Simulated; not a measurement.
**Vertical ionisation from total energies**

System: Be (SMILES [Be]), singlet. Level: PBE/3-21G. Sums are taken with unrounded values, so a last digit can differ.

Total energies at one geometry, open shells unrestricted:

```
state                         E (Eh)
-------------------------  ---------
charge +0, multiplicity 1  -14.54025
charge +1, multiplicity 2  -14.20788
charge +0, multiplicity 3  -14.45346
```

### Question
Work out the vertical ionisation energy, the singlet-triplet gap.

### Answer
IP = E(+1) - E(0) = 0.33237 Eh × 27.2114 eV/Eh = 9.04 eV. The triplet lies 0.08680 Eh = 2.36 eV above the singlet. All are values of this method in this basis, for the states on which the SCF converged; none is measured.
